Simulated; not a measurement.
Results of LDA (PAW) for hcp Re.

Run with plane-wave cutoff 520 eV, 30×30×14 k mesh (along the axes of the cell as run), Fermi–Dirac smearing of an automatically chosen width (0.06 eV), no spin polarisation, scalar-relativistic PAW data made under PBE.

Computed at the level's own relaxed cell.

Hill averages of the elastic tensor: K = 405.1 GPa, G = 194.7 GPa. Volume 14.331 Å³/atom, mean atomic mass 186.207 u.

Problem. Work out the density, the sound velocities of a polycrystal and the elastic Debye temperature, and Pugh's ratio at this level.

Solution. ρ = 1.66054 × 186.207/14.331 = 21.576 g/cm³. v_l = √[(K + 4G/3)/ρ] = 5.550 km/s and v_t = √(G/ρ) = 3.004 km/s. The mean follows from 3/v_m³ = 1/v_l³ + 2/v_t³: v_m = 3.352 km/s. Θ_D = (ħ/k_B) v_m (6π²/V)^(1/3) = 76.38 K Å s/km × 3.352 × 1.6047 Å⁻¹ = 411 K, counting all atoms of the cell. K/G = 2.08, to be set beside Pugh's rough bound of 1.75 between brittle and ductile metals.
